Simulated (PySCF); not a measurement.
**2-fluorobutane: core binding energies at several levels of theory**

How much do the core binding energies of 2-fluorobutane (`CC[C@H](C)F`) depend on the level of theory, and what does each level cost?

The runs use PySCF 2.14.0, with density-fitted response routines of our own; the level of theory stands in each step. All values are computed, except where a source is named. Atoms are numbered from 0 throughout.

## Step 1: The molecule as given

14 atoms, charge 0, multiplicity 1; geometry from: GFN2-xTB. The atoms were then displaced at random by about 0.01 Å, so the start is not that level's minimum.

Bonds of the start (Å): C0–C1 1.55, C1–C2 1.54, C2–C3 1.48, C2–F4 1.39, C0–H5 1.10, C0–H6 1.06, C0–H7 1.09, C1–H8 1.10, C1–H9 1.10, C2–H10 1.08, C3–H11 1.08, C3–H12 1.14, C3–H13 1.10.

## Step 2: Optimising the geometry at PBE0-D3(BJ)/def2-SVP

Job settings and geometry (Å):

```
{"job": {"xc": "PBE0", "basis": "def2-SVP", "d3": "d3bj", "grid": 1, "shake": 0.01, "kind": "geom"}, "charge": 0, "multiplicity": 1}
C      1.930180    -0.275960    -0.253060
C      0.621080     0.318540     0.330670
C     -0.638530    -0.292800    -0.310700
C     -1.876480     0.327400     0.211610
F     -0.642230    -1.655140    -0.029250
H      1.979660    -0.012000    -1.319680
H      1.932160    -1.333220    -0.140180
H      2.793190     0.169570     0.243980
H      0.589850     1.408290     0.199370
H      0.595350     0.124780     1.416690
H     -0.575540    -0.227850    -1.388580
H     -1.952770     1.374730    -0.056830
H     -2.794060    -0.185010    -0.217460
H     -1.969000     0.243590     1.305670
```

Command:

```bash
$ OMP_NUM_THREADS=1 python probes_run.py task.json out
```

This one command runs all jobs of the session in turn.

Standard output:

```text
step   0  E = -257.21472583  max force = 0.039486
step   1  E = -257.21835917  max force = 0.009395
step   2  E = -257.21923695  max force = 0.003239
step   3  E = -257.21931194  max force = 0.000754
step   4  E = -257.21933224  max force = 0.000544
step   5  E = -257.21935856  max force = 0.001475
step   6  E = -257.21937331  max force = 0.001198
step   7  E = -257.21937814  max force = 0.000346
optimisation converged
```

Run time: 29 s. Hardware: 1 thread of Arm Neoverse V2, shared host; peak memory 0.48 GiB.

Step by step:

```csv
step,energy from step 0 (eV),largest force component (eV/Å)
0,0.0000,2.0305
1,-0.0989,0.4831
2,-0.1228,0.1666
3,-0.1248,0.0388
4,-0.1253,0.0280
5,-0.1261,0.0758
6,-0.1265,0.0616
7,-0.1266,0.0178
```

Distances of close pairs at the start and the end, largest changes first:

```csv
bond,before (Å),after (Å),change (Å)
C0–H6,1.063,1.100,+0.036
C3–H12,1.135,1.099,-0.036
C0–C1,1.552,1.519,-0.033
C2–C3,1.480,1.510,+0.030
C2–H10,1.082,1.107,+0.025
C1–C2,1.540,1.517,-0.023
C3–H11,1.084,1.100,+0.016
C0–H7,1.091,1.100,+0.009
```

The end geometry stands in the next job.

```csv
at the end point,value
point group (found at 0.08 Å tolerance),C1
"rotational constants (GHz, main isotopes)","8.283, 3.493, 2.707"
dipole moment (D),1.70
```

## Step 3: X-ray photoelectron lines: SCAN, X2C

Job settings and geometry (Å):

```
{"job": {"kind": "xps"}, "charge": 0, "multiplicity": 1}
C      1.927173    -0.016097     0.254930
C      0.480852     0.407830     0.445723
C     -0.481058    -0.324475    -0.469915
C     -1.931496     0.033084    -0.248556
F     -0.330647    -1.688615    -0.269033
H      2.273997     0.191863    -0.769934
H      2.037607    -1.095596     0.432359
H      2.596105     0.514726     0.948314
H      0.366408     1.490277     0.266141
H      0.165945     0.229407     1.488611
H     -0.201413    -0.130813    -1.523297
H     -2.108654     1.097244    -0.463797
H     -2.579111    -0.566896    -0.903632
H     -2.219538    -0.163027     0.795826
```

With the program's defaults for keys left out, this is: delta-SCF UKS SCAN, pcX-2 on the ionised atom, pcseg-1 elsewhere, spin-free X2C.

Standard output:

```text
ground state, core basis on atom 0 (C), 146 functions
  cycle   1  E = -257.61795199  |g| = 5.87e-01
  cycle   2  E = -257.55275162  |g| = 8.28e-01
  cycle   3  E = -257.69379940  |g| = 1.04e-01
  cycle   4  E = -257.69556222  |g| = 3.93e-02
  cycle   5  E = -257.69587330  |g| = 7.05e-03
  cycle   6  E = -257.69588066  |g| = 3.13e-03
  cycle   7  E = -257.69588468  |g| = 5.85e-04
  cycle   8  E = -257.69588422  |g| = 1.09e-04
  E(ground) = -257.70006683 Eh
hole in C 1s of atom 0
  cycle   1  E = -246.46120399  |g| = 1.50e+00
  cycle   2  E = -245.94457950  |g| = 1.72e+00
  cycle   3  E = -246.98041050  |g| = 3.02e-01
  cycle   4  E = -247.01290479  |g| = 7.91e-02
  cycle   5  E = -247.01512809  |g| = 3.35e-02
  cycle   6  E = -247.01561483  |g| = 6.77e-03
  cycle   7  E = -247.01562841  |g| = 5.64e-03
  cycle   8  E = -247.01564057  |g| = 1.53e-03
  cycle   9  E = -247.01564277  |g| = 6.97e-04
  cycle  10  E = -247.01564333  |g| = 3.21e-04
  E(ion) = -247.01924385 Eh   <S^2> = 0.7678   hole on atom = 1.000   binding energy = 290.640 eV
ground state, core basis on atom 1 (C), 146 functions
  cycle   1  E = -257.69679143  |g| = 5.88e-02
  cycle   2  E = -257.69674328  |g| = 2.45e-02
  cycle   3  E = -257.69679759  |g| = 1.97e-02
  cycle   4  E = -257.69688979  |g| = 1.43e-03
  cycle   5  E = -257.69689008  |g| = 4.35e-04
  E(ground) = -257.70134864 Eh
hole in C 1s of atom 1
  cycle   1  E = -246.44988091  |g| = 1.51e+00
  cycle   2  E = -245.75617792  |g| = 1.86e+00
  cycle   3  E = -246.95996940  |g| = 3.67e-01
  cycle   4  E = -246.99391099  |g| = 2.29e-01
  cycle   5  E = -247.00999067  |g| = 5.32e-02
  cycle   6  E = -247.01086261  |g| = 1.30e-02
  cycle   7  E = -247.01094062  |g| = 6.02e-03
  cycle   8  E = -247.01096370  |g| = 1.44e-03
  cycle   9  E = -247.01096667  |g| = 7.60e-04
  cycle  10  E = -247.01096592  |g| = 3.41e-04
  E(ion) = -247.01481493 Eh   <S^2> = 0.7689   hole on atom = 1.000   binding energy = 290.795 eV
ground state, core basis on atom 2 (C), 146 functions
  cycle   1  E = -257.70156728  |g| = 5.93e-02
  cycle   2  E = -257.70151577  |g| = 2.66e-02
  cycle   3  E = -257.70152699  |g| = 2.68e-02
  cycle   4  E = -257.70166012  |g| = 4.77e-03
  cycle   5  E = -257.70166378  |g| = 5.12e-04
  cycle   6  E = -257.70166358  |g| = 5.37e-05
  E(ground) = -257.70513765 Eh
hole in C 1s of atom 2
  cycle   1  E = -246.38359259  |g| = 1.51e+00
  cycle   2  E = -244.80842249  |g| = 2.32e+00
  cycle   3  E = -246.86052883  |g| = 4.18e-01
  cycle   4  E = -246.91749608  |g| = 2.24e-01
  cycle   5  E = -246.93580802  |g| = 1.00e-01
  cycle   6  E = -246.93884299  |g| = 3.09e-02
  cycle   7  E = -246.93923228  |g| = 7.95e-03
  cycle   8  E = -246.93927787  |g| = 2.92e-03
  cycle   9  E = -246.93928489  |g| = 1.85e-03
  cycle  10  E = -246.93928862  |g| = 7.13e-04
  cycle  11  E = -246.93928853  |g| = 1.76e-04
  E(ion) = -246.94354309 Eh   <S^2> = 0.7729   hole on atom = 1.000   binding energy = 292.838 eV
ground state, core basis on atom 3 (C), 146 functions
  cycle   1  E = -257.69616464  |g| = 5.81e-02
  cycle   2  E = -257.69611960  |g| = 2.37e-02
  cycle   3  E = -257.69613366  |g| = 2.34e-02
  cycle   4  E = -257.69624127  |g| = 4.11e-03
  cycle   5  E = -257.69624494  |g| = 4.00e-04
  E(ground) = -257.70050857 Eh
hole in C 1s of atom 3
  cycle   1  E = -246.45418219  |g| = 1.50e+00
  cycle   2  E = -245.91364756  |g| = 1.74e+00
  cycle   3  E = -246.96145766  |g| = 3.53e-01
  cycle   4  E = -246.98894193  |g| = 2.36e-01
  cycle   5  E = -247.00668584  |g| = 4.40e-02
  cycle   6  E = -247.00718360  |g| = 1.61e-02
  cycle   7  E = -247.00730449  |g| = 5.80e-03
  cycle   8  E = -247.00732589  |g| = 1.32e-03
  cycle   9  E = -247.00732698  |g| = 8.22e-04
  cycle  10  E = -247.00732810  |g| = 3.67e-04
  E(ion) = -247.01112741 Eh   <S^2> = 0.7676   hole on atom = 1.000   binding energy = 290.873 eV
ground state, core basis on atom 4 (F), 146 functions
  cycle   1  E = -257.74159383  |g| = 1.15e-01
  cycle   2  E = -257.74145815  |g| = 4.22e-02
  cycle   3  E = -257.74130965  |g| = 5.44e-02
  cycle   4  E = -257.74170730  |g| = 4.28e-03
  cycle   5  E = -257.74171091  |g| = 6.07e-04
  cycle   6  E = -257.74171097  |g| = 6.74e-05
  E(ground) = -257.74775624 Eh
hole in F 1s of atom 4
  cycle   1  E = -231.41417212  |g| = 2.58e+00
  cycle   2  E = -231.27025925  |g| = 2.18e+00
  cycle   3  E = -232.25678721  |g| = 3.71e-01
  cycle   4  E = -232.28729424  |g| = 1.94e-01
  cycle   5  E = -232.30558693  |g| = 3.24e-02
  cycle   6  E = -232.30601436  |g| = 8.83e-03
  cycle   7  E = -232.30604906  |g| = 2.64e-03
  cycle   8  E = -232.30605132  |g| = 9.72e-04
  cycle   9  E = -232.30605231  |g| = 2.26e-04
  E(ion) = -232.31818000 Eh   <S^2> = 0.7570   hole on atom = 1.000   binding energy = 691.974 eV
```

It took 29 s on 1 thread of Arm Neoverse V2, shared host; peak memory 0.52 GiB.

Binding energies by hole, beside the orbital energy of the ground state; the difference holds orbital relaxation and, for a density functional, its self-interaction error:

```csv
hole,stands for,environment,ΔSCF (eV),−ε (eV),⟨S²⟩
C1s on C0,C0,methyl carbon,290.64,273.4,0.768
C1s on C1,C1,sp3 CH2,290.80,273.7,0.769
C1s on C2,C2,sp3 CH bonded to F,292.84,275.6,0.773
C1s on C3,C3,methyl carbon,290.87,273.6,0.768
F1s on F4,F4,fluorine on an sp3 carbon,691.97,666.0,0.757
```

## Step 4: Core-electron binding energies: B3LYP, X2C

Same as in step 3 but for these lines:

```diff
@@ -1,2 +1,2 @@
-{"job": {"kind": "xps"}, "charge": 0, "multiplicity": 1}
+{"job": {"kind": "xps", "xc": "B3LYP"}, "charge": 0, "multiplicity": 1}
 C      1.927173    -0.016097     0.254930
```

Method: delta-SCF UKS B3LYP, pcX-2 on the ionised atom, pcseg-1 elsewhere, spin-free X2C.

Standard output:

```text
ground state, core basis on atom 0 (C), 146 functions
  cycle   1  E = -257.74995801  |g| = 5.36e-01
  cycle   2  E = -257.71045393  |g| = 7.29e-01
  cycle   3  E = -257.81061081  |g| = 7.32e-02
  cycle   4  E = -257.81147229  |g| = 3.10e-02
  cycle   5  E = -257.81167586  |g| = 3.51e-03
  cycle   6  E = -257.81167861  |g| = 1.41e-03
  cycle   7  E = -257.81167819  |g| = 1.60e-04
  E(ground) = -257.81186852 Eh
hole in C 1s of atom 0
  cycle   1  E = -246.57975943  |g| = 1.51e+00
  cycle   2  E = -246.17786594  |g| = 1.65e+00
  cycle   3  E = -247.10212688  |g| = 2.47e-01
  cycle   4  E = -247.12520536  |g| = 5.18e-02
  cycle   5  E = -247.12634737  |g| = 1.83e-02
  cycle   6  E = -247.12651991  |g| = 3.41e-03
  cycle   7  E = -247.12652574  |g| = 2.41e-03
  cycle   8  E = -247.12652835  |g| = 7.43e-04
  cycle   9  E = -247.12652853  |g| = 2.43e-04
  E(ion) = -247.12679551 Eh   <S^2> = 0.7597   hole on atom = 1.000   binding energy = 290.756 eV
ground state, core basis on atom 1 (C), 146 functions
  cycle   1  E = -257.81222397  |g| = 4.21e-02
  cycle   2  E = -257.81220953  |g| = 1.56e-02
  cycle   3  E = -257.81222068  |g| = 1.40e-02
  cycle   4  E = -257.81226430  |g| = 1.57e-03
  cycle   5  E = -257.81226405  |g| = 2.14e-04
  E(ground) = -257.81257890 Eh
hole in C 1s of atom 1
  cycle   1  E = -246.56898184  |g| = 1.52e+00
  cycle   2  E = -246.03418951  |g| = 1.77e+00
  cycle   3  E = -247.08989348  |g| = 2.89e-01
  cycle   4  E = -247.11570093  |g| = 1.43e-01
  cycle   5  E = -247.12198307  |g| = 3.08e-02
  cycle   6  E = -247.12230952  |g| = 7.27e-03
  cycle   7  E = -247.12233639  |g| = 1.92e-03
  cycle   8  E = -247.12233993  |g| = 6.47e-04
  cycle   9  E = -247.12234068  |g| = 2.38e-04
  E(ion) = -247.12263847 Eh   <S^2> = 0.7599   hole on atom = 1.000   binding energy = 290.888 eV
ground state, core basis on atom 2 (C), 146 functions
  cycle   1  E = -257.81608430  |g| = 4.67e-02
  cycle   2  E = -257.81599405  |g| = 3.32e-02
  cycle   3  E = -257.81614625  |g| = 1.79e-02
  cycle   4  E = -257.81619917  |g| = 3.36e-03
  cycle   5  E = -257.81620249  |g| = 2.30e-04
  E(ground) = -257.81623071 Eh
hole in C 1s of atom 2
  cycle   1  E = -246.50158192  |g| = 1.51e+00
  cycle   2  E = -245.67408045  |g| = 2.01e+00
  cycle   3  E = -247.00050359  |g| = 3.75e-01
  cycle   4  E = -247.03487721  |g| = 2.25e-01
  cycle   5  E = -247.05060930  |g| = 3.47e-02
  cycle   6  E = -247.05107411  |g| = 9.27e-03
  cycle   7  E = -247.05111962  |g| = 2.34e-03
  cycle   8  E = -247.05112485  |g| = 9.30e-04
  cycle   9  E = -247.05112559  |g| = 4.04e-04
  E(ion) = -247.05113814 Eh   <S^2> = 0.7611   hole on atom = 1.000   binding energy = 292.933 eV
ground state, core basis on atom 3 (C), 146 functions
  cycle   1  E = -257.81211752  |g| = 4.46e-02
  cycle   2  E = -257.81207408  |g| = 2.49e-02
  cycle   3  E = -257.81213901  |g| = 1.73e-02
  cycle   4  E = -257.81219372  |g| = 2.66e-03
  cycle   5  E = -257.81219454  |g| = 2.40e-04
  E(ground) = -257.81219461 Eh
hole in C 1s of atom 3
  cycle   1  E = -246.57309371  |g| = 1.51e+00
  cycle   2  E = -246.16304013  |g| = 1.66e+00
  cycle   3  E = -247.08942665  |g| = 2.76e-01
  cycle   4  E = -247.11144018  |g| = 1.47e-01
  cycle   5  E = -247.11835407  |g| = 2.40e-02
  cycle   6  E = -247.11854136  |g| = 8.09e-03
  cycle   7  E = -247.11857463  |g| = 1.86e-03
  cycle   8  E = -247.11857838  |g| = 6.85e-04
  cycle   9  E = -247.11857863  |g| = 3.73e-04
  E(ion) = -247.11862356 Eh   <S^2> = 0.7595   hole on atom = 1.000   binding energy = 290.987 eV
ground state, core basis on atom 4 (F), 146 functions
  cycle   1  E = -257.86280939  |g| = 8.05e-02
  cycle   2  E = -257.86271519  |g| = 3.69e-02
  cycle   3  E = -257.86271382  |g| = 3.70e-02
  cycle   4  E = -257.86290187  |g| = 1.60e-03
  cycle   5  E = -257.86290211  |g| = 4.64e-04
  E(ground) = -257.86294476 Eh
hole in F 1s of atom 4
  cycle   1  E = -231.54494611  |g| = 2.60e+00
  cycle   2  E = -231.52394746  |g| = 2.14e+00
  cycle   3  E = -232.41959438  |g| = 2.93e-01
  cycle   4  E = -232.43726104  |g| = 1.28e-01
  cycle   5  E = -232.44498932  |g| = 1.79e-02
  cycle   6  E = -232.44511956  |g| = 3.49e-03
  cycle   7  E = -232.44512472  |g| = 1.01e-03
  cycle   8  E = -232.44512542  |g| = 4.00e-04
  E(ion) = -232.44495601 Eh   <S^2> = 0.7548   hole on atom = 1.000   binding energy = 691.659 eV
```

It took 29 s on 1 thread of Arm Neoverse V2, shared host; peak memory 0.57 GiB.

The holes in one table. −ε is the ground-state orbital energy:

```csv
hole,stands for,environment,ΔSCF (eV),−ε (eV),⟨S²⟩
C1s on C0,C0,methyl carbon,290.76,276.7,0.760
C1s on C1,C1,sp3 CH2,290.89,277.0,0.760
C1s on C2,C2,sp3 CH bonded to F,292.93,279.0,0.761
C1s on C3,C3,methyl carbon,290.99,276.9,0.760
F1s on F4,F4,fluorine on an sp3 carbon,691.66,671.5,0.755
```

## Step 5: X-ray photoelectron lines: PBE0, X2C

Same as in step 4 but for these lines:

```diff
@@ -1,2 +1,2 @@
-{"job": {"kind": "xps", "xc": "B3LYP"}, "charge": 0, "multiplicity": 1}
+{"job": {"kind": "xps", "xc": "PBE0"}, "charge": 0, "multiplicity": 1}
 C      1.927173    -0.016097     0.254930
```

With the program's defaults for keys left out, this is: delta-SCF UKS PBE0, pcX-2 on the ionised atom, pcseg-1 elsewhere, spin-free X2C.

Standard output:

```text
ground state, core basis on atom 0 (C), 146 functions
  cycle   1  E = -257.45877725  |g| = 4.87e-01
  cycle   2  E = -257.43731970  |g| = 6.22e-01
  cycle   3  E = -257.50834647  |g| = 6.28e-02
  cycle   4  E = -257.50898331  |g| = 2.61e-02
  cycle   5  E = -257.50913109  |g| = 2.86e-03
  cycle   6  E = -257.50913242  |g| = 1.05e-03
  cycle   7  E = -257.50913242  |g| = 1.50e-04
  E(ground) = -257.50928184 Eh
hole in C 1s of atom 0
  cycle   1  E = -246.29928917  |g| = 1.51e+00
  cycle   2  E = -246.02172213  |g| = 1.53e+00
  cycle   3  E = -246.82287372  |g| = 2.35e-01
  cycle   4  E = -246.84414590  |g| = 4.51e-02
  cycle   5  E = -246.84502538  |g| = 1.58e-02
  cycle   6  E = -246.84515490  |g| = 3.82e-03
  cycle   7  E = -246.84516283  |g| = 2.44e-03
  cycle   8  E = -246.84516660  |g| = 7.52e-04
  cycle   9  E = -246.84516717  |g| = 2.18e-04
  E(ion) = -246.84538826 Eh   <S^2> = 0.7627   hole on atom = 1.000   binding energy = 290.179 eV
ground state, core basis on atom 1 (C), 146 functions
  cycle   1  E = -257.51042779  |g| = 5.82e-02
  cycle   2  E = -257.51042392  |g| = 1.40e-02
  cycle   3  E = -257.51042145  |g| = 1.43e-02
  cycle   4  E = -257.51046699  |g| = 1.47e-03
  cycle   5  E = -257.51046739  |g| = 1.53e-04
  E(ground) = -257.51069719 Eh
hole in C 1s of atom 1
  cycle   1  E = -246.28840514  |g| = 1.52e+00
  cycle   2  E = -245.89057853  |g| = 1.64e+00
  cycle   3  E = -246.81055293  |g| = 2.76e-01
  cycle   4  E = -246.83561509  |g| = 1.21e-01
  cycle   5  E = -246.84016219  |g| = 2.71e-02
  cycle   6  E = -246.84042202  |g| = 6.13e-03
  cycle   7  E = -246.84044326  |g| = 2.02e-03
  cycle   8  E = -246.84044761  |g| = 7.06e-04
  cycle   9  E = -246.84044868  |g| = 2.12e-04
  E(ion) = -246.84066571 Eh   <S^2> = 0.7630   hole on atom = 1.000   binding energy = 290.346 eV
ground state, core basis on atom 2 (C), 146 functions
  cycle   1  E = -257.51474112  |g| = 6.18e-02
  cycle   2  E = -257.51469602  |g| = 2.91e-02
  cycle   3  E = -257.51477097  |g| = 2.23e-02
  cycle   4  E = -257.51486380  |g| = 3.03e-03
  cycle   5  E = -257.51486481  |g| = 2.14e-04
  E(ground) = -257.51484430 Eh
hole in C 1s of atom 2
  cycle   1  E = -246.22145694  |g| = 1.51e+00
  cycle   2  E = -245.57907615  |g| = 1.87e+00
  cycle   3  E = -246.72086034  |g| = 3.68e-01
  cycle   4  E = -246.75638087  |g| = 1.99e-01
  cycle   5  E = -246.76886692  |g| = 2.93e-02
  cycle   6  E = -246.76921869  |g| = 7.57e-03
  cycle   7  E = -246.76925222  |g| = 2.47e-03
  cycle   8  E = -246.76925893  |g| = 1.03e-03
  cycle   9  E = -246.76926008  |g| = 3.70e-04
  E(ion) = -246.76923689 Eh   <S^2> = 0.7651   hole on atom = 1.000   binding energy = 292.403 eV
ground state, core basis on atom 3 (C), 146 functions
  cycle   1  E = -257.50961223  |g| = 6.00e-02
  cycle   2  E = -257.50958466  |g| = 2.30e-02
  cycle   3  E = -257.50961219  |g| = 2.03e-02
  cycle   4  E = -257.50969318  |g| = 2.51e-03
  cycle   5  E = -257.50969437  |g| = 1.93e-04
  E(ground) = -257.50967811 Eh
hole in C 1s of atom 3
  cycle   1  E = -246.29294961  |g| = 1.51e+00
  cycle   2  E = -246.01040059  |g| = 1.54e+00
  cycle   3  E = -246.81129138  |g| = 2.61e-01
  cycle   4  E = -246.83228318  |g| = 1.24e-01
  cycle   5  E = -246.83730380  |g| = 2.08e-02
  cycle   6  E = -246.83745226  |g| = 6.83e-03
  cycle   7  E = -246.83747788  |g| = 1.95e-03
  cycle   8  E = -246.83748276  |g| = 7.00e-04
  cycle   9  E = -246.83748284  |g| = 3.35e-04
  E(ion) = -246.83751842 Eh   <S^2> = 0.7625   hole on atom = 1.000   binding energy = 290.404 eV
ground state, core basis on atom 4 (F), 146 functions
  cycle   1  E = -257.56066147  |g| = 1.08e-01
  cycle   2  E = -257.56058492  |g| = 3.61e-02
  cycle   3  E = -257.56054056  |g| = 4.09e-02
  cycle   4  E = -257.56078050  |g| = 2.13e-03
  cycle   5  E = -257.56078093  |g| = 4.60e-04
  E(ground) = -257.56079299 Eh
hole in F 1s of atom 4
  cycle   1  E = -231.26149386  |g| = 2.60e+00
  cycle   2  E = -231.33898910  |g| = 2.03e+00
  cycle   3  E = -232.14434424  |g| = 2.66e-01
  cycle   4  E = -232.15959127  |g| = 1.06e-01
  cycle   5  E = -232.16486024  |g| = 1.53e-02
  cycle   6  E = -232.16495480  |g| = 3.06e-03
  cycle   7  E = -232.16495911  |g| = 9.21e-04
  cycle   8  E = -232.16495969  |g| = 3.96e-04
  E(ion) = -232.16476646 Eh   <S^2> = 0.7554   hole on atom = 1.000   binding energy = 691.061 eV
```

Run time: 28 s. Hardware: 1 thread of Arm Neoverse V2, shared host; peak memory 0.58 GiB.

Binding energies by hole, beside the orbital energy of the ground state; the difference holds orbital relaxation and, for a density functional, its self-interaction error:

```csv
hole,stands for,environment,ΔSCF (eV),−ε (eV),⟨S²⟩
C1s on C0,C0,methyl carbon,290.18,278.1,0.763
C1s on C1,C1,sp3 CH2,290.35,278.4,0.763
C1s on C2,C2,sp3 CH bonded to F,292.40,280.3,0.765
C1s on C3,C3,methyl carbon,290.40,278.2,0.762
F1s on F4,F4,fluorine on an sp3 carbon,691.06,673.9,0.755
```

[end of part 1 of 3]
